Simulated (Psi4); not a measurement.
# PBE/cc-pCVTZ (density fitting, sweep point 4) run of BNH3Cl (SMILES NBCl), part 2 of 2

Psi4 1.11.

## (3) The distorted shape at the same level

Input file input.in:

```
memory 1.6 GB

molecule system {
  0 1
  N     -0.778178     0.067746    -1.228817
  B      0.369600    -0.158900     0.483700
  Cl     0.529900     1.189300     1.616000
  H     -0.894378    -0.673754    -1.897417
  H     -1.261178     0.920046    -1.459017
  H      0.928800    -1.181900     0.727100
  symmetry c1
}

set basis cc-pCVTZ
set puream true
set scf_type df
set dft_radial_points 99
set dft_spherical_points 590

energy('pbe')
print_variables()
```

Launch:

```sh
psi4 input.in input.out -n 1
```

input.out:

```text
Psi4 1.11 release

   => Loading Basis Set <=

    Name: CC-PCVTZ
    Role: ORBITAL
    Keyword: BASIS

         ---------------------------------------------------------
                                   SCF
                              RKS Reference
                        1 Threads,   1525 MiB Core
         ---------------------------------------------------------

  ==> Geometry <==

    Molecular point group: c1
    Full point group: C1

    Geometry (in Angstrom), charge = 0, multiplicity = 1:

       Center              X                  Y                   Z               Mass
    ------------   -----------------  -----------------  -----------------  -----------------
         N           -0.944289315233    -0.564663906632    -1.895080598832    14.003074004430
         B            0.203488684767    -0.791309906632    -0.182563598832    11.009305360000
         CL           0.363788684767     0.556890093368     0.949736401168    34.968852682000
         H           -1.060489315233    -1.306163906632    -2.563680598832     1.007825032230
         H           -1.427289315233     0.287636093368    -2.125280598832     1.007825032230
         H            0.762688684767    -1.814309906632     0.060836401168     1.007825032230

  Running in c1 symmetry.

  Rotational constants: A =      1.24549  B =      0.13118  C =      0.11868 [cm^-1]
  Rotational constants: A =  37338.86370  B =   3932.61388  C =   3557.88894 [MHz]
  Nuclear repulsion =   74.881022533933276

  Charge       = 0
  Multiplicity = 1
  Electrons    = 32
  Nalpha       = 16
  Nbeta        = 16

  ==> Algorithm <==

  SCF Algorithm Type is DF.
  DIIS enabled.
  MOM disabled.
  Fractional occupation disabled.
  Guess Type is SAD.
  Energy threshold   = 1.00e-06
  Density threshold  = 1.00e-06
  Integral threshold = 1.00e-12

  ==> Primary Basis <==

  Basis Set: CC-PCVTZ
    Blend: CC-PCVTZ
    Number of shells: 67
    Number of basis functions: 187
    Number of Cartesian functions: 212
    Spherical Harmonics?: true
    Max angular momentum: 3

  ==> DFT Potential <==

   => LibXC <=

    Version 7.1.2

   => Composite Functional: PBE <=

    PBE GGA Exchange-Correlation Functional

    Deriv               =              1
    GGA                 =           TRUE
    Meta                =          FALSE

    Exchange Hybrid     =          FALSE
    MP2 Hybrid          =          FALSE

   => Exchange Functionals <=

    1.0000     XC_GGA_X_PBE

   => Correlation Functionals <=

    1.0000     XC_GGA_C_PBE

   => LibXC Density Thresholds  <==

    XC_GGA_C_PBE:  1.00E-12
    XC_GGA_X_PBE:  1.00E-15

   => Molecular Quadrature <=

    Radial Scheme          =       TREUTLER
    Pruning Scheme         =           NONE
    Nuclear Scheme         =       TREUTLER

    Blocking Scheme        =         OCTREE
    BS radius alpha        =              1
    Pruning alpha          =              1
    Radial Points          =             99
    Spherical Points       =            590
    Total Points           =         334877
    Total Blocks           =           2456
    Max Points             =            256
    Max Functions          =            164
    Weights Tolerance      =       1.00E-15

   => Loading Basis Set <=

    Name: (CC-PCVTZ AUX)
    Role: JKFIT
    Keyword: DF_BASIS_SCF

  ==> Integral Setup <==

  DFHelper Memory: AOs need 0.086 GiB; user supplied 0.086 GiB.
  SCF_SUBTYPE=INCORE selected. In-core MEM_DF algorithm will be used.
  Using in-core AOs.

  ==> MemDFJK: Density-Fitted J/K Matrices <==

    J tasked:                   Yes
    K tasked:                    No
    wK tasked:                   No
    Memory [MiB]:                87
    Algorithm:                 Core
    Schwarz Cutoff:           1E-12
    Mask sparsity (%):      10.9812
    Fitting Condition:        1E-10

   => Auxiliary Basis Set <=

  Basis Set: (CC-PCVTZ AUX)
    Blend: DEF2-UNIVERSAL-JKFIT
    Number of shells: 106
    Number of basis functions: 334
    Number of Cartesian functions: 397
    Spherical Harmonics?: true
    Max angular momentum: 4

  Cached 50.0% of DFT collocation blocks in 0.563 [GiB].

  Minimum eigenvalue in the overlap matrix is 1.4223522285E-03.
  Reciprocal condition number of the overlap matrix is 2.5396423319E-04.
    Using symmetric orthogonalization.

  ==> Pre-Iterations <==

  SCF Guess: Superposition of Atomic Densities via on-the-fly atomic UHF (no occupation information).

   -------------------------
    Irrep   Nso     Nmo
   -------------------------
     A        187     187
   -------------------------
    Total     187     187
   -------------------------

  ==> Iterations <==

                           Total Energy        Delta E     RMS |[F,P]|

   @DF-RKS iter SAD:  -540.68444676653269   -5.40684e+02   0.00000e+00
   @DF-RKS iter   1:  -540.87149397054532   -1.87047e-01   5.44835e-03 ADIIS/DIIS
   @DF-RKS iter   2:  -537.98880350306308    2.88269e+00   9.78013e-03 ADIIS/DIIS
   @DF-RKS iter   3:  -541.08824812399689   -3.09944e+00   3.06750e-03 ADIIS/DIIS
   @DF-RKS iter   4:  -541.27936384263762   -1.91116e-01   1.50031e-03 ADIIS/DIIS
   @DF-RKS iter   5:  -541.31066779421326   -3.13040e-02   9.74050e-04 ADIIS/DIIS
   @DF-RKS iter   6:  -541.32525938499634   -1.45916e-02   1.94468e-04 ADIIS/DIIS
   @DF-RKS iter   7:  -541.32608502927303   -8.25644e-04   3.44818e-05 DIIS
   @DF-RKS iter   8:  -541.32611026821360   -2.52389e-05   9.80497e-06 DIIS
   @DF-RKS iter   9:  -541.32611208885191   -1.82064e-06   1.95464e-06 DIIS
   @DF-RKS iter  10:  -541.32611215687211   -6.80202e-08   7.76820e-07 DIIS
  Energy and wave function converged.

  ==> Post-Iterations <==

   Electrons on quadrature grid:
      Ntotal   =   31.9999999943 ; deviation = -5.666e-09

    Orbital Energies [Eh]
    ---------------------

    Doubly Occupied:

       1A   -100.683445     2A    -13.971055     3A     -9.199411
       4A     -7.019168     5A     -7.014387     6A     -7.012309
       7A     -6.624080     8A     -0.782096     9A     -0.727179
      10A     -0.466490    11A     -0.419080    12A     -0.370305
      13A     -0.338035    14A     -0.327408    15A     -0.281167
      16A     -0.193630

    Virtual:

      17A     -0.097077    18A     -0.049210    19A      0.034965
      20A      0.054212    21A      0.090737    22A      0.098768
      23A      0.125955    24A      0.161685    25A      0.165050
      26A      0.189699    27A      0.250086    28A      0.279967
      29A      0.287906    30A      0.297891    31A      0.327249
      32A      0.339958    33A      0.356879    34A      0.424943
      35A      0.436880    36A      0.440742    37A      0.471259
      38A      0.506678    39A      0.512393    40A      0.532251
      41A      0.558171    42A      0.598801    43A      0.599726
      44A      0.633904    45A      0.671987    46A      0.701000
      47A      0.818656    48A      0.859109    49A      0.882119
      50A      0.928526    51A      0.942098    52A      1.013035
      53A      1.086433    54A      1.134546    55A      1.155478
      56A      1.191735    57A      1.256606    58A      1.256842
      59A      1.358940    60A      1.372373    61A      1.387781
      62A      1.433100    63A      1.472863    64A      1.507256
      65A      1.553011    66A      1.611658    67A      1.653518
      68A      1.657408    69A      1.677135    70A      1.731790
      71A      1.736558    72A      1.752971    73A      1.801792
      74A      1.811657    75A      1.830282    76A      1.871241
      77A      1.901412    78A      1.916683    79A      1.972180
      80A      1.999633    81A      2.021851    82A      2.083137
      83A      2.105717    84A      2.146974    85A      2.188690
      86A      2.226185    87A      2.226897    88A      2.282827
      89A      2.421799    90A      2.602884    91A      2.622113
      92A      2.728446    93A      2.749113    94A      2.803230
      95A      2.884729    96A      2.994708    97A      3.025457
      98A      3.039195    99A      3.135459   100A      3.188358
     101A      3.309825   102A      3.336549   103A      3.402760
     104A      3.409545   105A      3.450061   106A      3.547962
     107A      3.558083   108A      3.676389   109A      3.732857
     110A      3.745761   111A      3.817333   112A      3.834043
     113A      3.874555   114A      3.893825   115A      3.967702
     116A      4.081250   117A      4.110515   118A      4.149665
     119A      4.191050   120A      4.234489   121A      4.293602
     122A      4.389679   123A      4.465681   124A      4.476320
     125A      4.586837   126A      4.591309   127A      4.719498
     128A      4.886505   129A      5.309787   130A      5.494618
     131A      5.521293   132A      5.614874   133A      5.625681
     134A      6.033184   135A      6.677462   136A      6.840118
     137A      9.375319   138A      9.386710   139A      9.447885
     140A      9.504645   141A      9.558934   142A      9.684453
     143A     10.173378   144A     10.506896   145A     10.892666
     146A     11.653813   147A     11.714338   148A     12.098201
     149A     17.066929   150A     19.590793   151A     20.045545
     152A     20.593846   153A     21.274295   154A     35.363886
     155A     35.364469   156A     35.365095   157A     35.365416
     158A     35.370883   159A     35.375241   160A     35.378361
     161A     35.932730   162A     35.950930   163A     35.952336
     164A     36.030452   165A     36.050894   166A     37.922017
     167A     37.942648   168A     37.997742   169A     38.163048
     170A     38.289772   171A     44.704221   172A     44.711436
     173A     44.747040   174A     44.775630   175A     44.811572
     176A     52.933594   177A     52.999611   178A     53.434680
     179A     54.346852   180A     54.688954   181A     55.047775
     182A     57.978171   183A    100.730805   184A    106.568139
     185A    106.956735   186A    107.300199   187A    113.064093

    Final Occupation by Irrep:
              A
    DOCC [    16 ]
    NA   [    16 ]
    NB   [    16 ]

  @DF-RKS Final Energy:  -541.32611215687211

   => Energetics <=

    Nuclear Repulsion Energy =             74.8810225339332760
    One-Electron Energy =                -893.2557103749849148
    Two-Electron Energy =                 316.9284159349421088
    DFT Exchange-Correlation Energy =     -39.8798402507625838
    Empirical Dispersion Energy =           0.0000000000000000
    VV10 Nonlocal Energy =                  0.0000000000000000
    Total Energy =                       -541.3261121568721137

Computation Completed

Properties will be evaluated at   0.000000,   0.000000,   0.000000 [a0]

Properties computed using the SCF density matrix

 Multipole Moments:

 ------------------------------------------------------------------------------------
     Multipole            Electronic (a.u.)      Nuclear  (a.u.)        Total (a.u.)
 ------------------------------------------------------------------------------------

 L = 1.  Multiply by 2.5417464519 to convert [e a0] to [Debye]
 Dipole X            :          2.1292940           -2.1415588           -0.0122647
 Dipole Y            :          2.3131764           -2.4092175           -0.0960412
 Dipole Z            :          4.9465577           -5.0285389           -0.0819812
 Magnitude           :                                                    0.1268670

 ------------------------------------------------------------------------------------

	total time  =         15 seconds =       0.25 minutes

  Variable Map:
  ----------------------------------------------------------------------------
  "CURRENT ENERGY"              =>    -541.326112156872
  "CURRENT REFERENCE ENERGY"    =>    -541.326112156872
  "DD SOLVATION ENERGY"         =>       0.000000000000
  "DFT FUNCTIONAL TOTAL ENERGY" =>    -541.326112156872
  "DFT TOTAL ENERGY"            =>    -541.326112156872
  "DFT VV10 ENERGY"             =>       0.000000000000
  "DFT XC ENERGY"               =>     -39.879840250763
  "GRID ELECTRONS ALPHA"        =>      15.999999997167
  "GRID ELECTRONS BETA"         =>      15.999999997167
  "GRID ELECTRONS TOTAL"        =>      31.999999994334
  "NUCLEAR REPULSION ENERGY"    =>      74.881022533933
  "ONE-ELECTRON ENERGY"         =>    -893.255710374985
  "PCM POLARIZATION ENERGY"     =>       0.000000000000
  "PE ENERGY"                   =>       0.000000000000
  "SCF ITERATION ENERGY"        =>    -541.326112156872
  "SCF ITERATIONS"              =>      10.000000000000
  "SCF TOTAL ENERGY"            =>    -541.326112156872
  "TWO-ELECTRON ENERGY"         =>     316.928415934942
  "XC GRID RADIAL POINTS"       =>      99.000000000000
  "XC GRID SPHERICAL POINTS"    =>     590.000000000000
  "XC GRID TOTAL POINTS"        =>  334877.000000000000

  Array Variable Map:
  ----------------------------------------------------------------------------
  "CURRENT DIPOLE"              =>      -0.012264741823 ... -0.081981155461 1 by 3
  "SCF DIPOLE"                  =>      -0.012264741823 ... -0.081981155461 1 by 3
  "SCF TOTAL ENERGIES"          =>    -540.684446766533 ... -541.326112156872 1 by 11

    Psi4 run time: 0:00:15.18
```

Wall time 16 s (1 thread of Intel Xeon 6975P-C (Granite Rapids), shared host); peak memory 0.98 GiB.

## (4) Results

This closing draws on all 2 parts.

At PBE/cc-pCVTZ (density fitting, sweep point 4):

| quantity | value |
| --- | --- |
| first shape: total energy | -541.44956 Eh |
| first shape: dipole moment | 2.73 D |
| first shape: HOMO energy | -7.01 eV |
| first shape: LUMO energy | -0.72 eV |
| first shape: HOMO–LUMO gap | 6.29 eV |
| distorted shape: total energy | -541.32611 Eh |
| distorted shape: dipole moment | 0.32 D |
| distorted shape: HOMO energy | -5.27 eV |
| distorted shape: LUMO energy | -2.64 eV |
| distorted shape: HOMO–LUMO gap | 2.63 eV |
| energy change with the N1–B2 bond stretched from 1.383 to 2.074 Å | 3.359 eV |

With the N1–B2 bond stretched from 1.383 to 2.074 Å the energy rises by 3.36 eV (324 kJ/mol). The first shape isn't relaxed at this level, so the change isn't measured from a minimum.
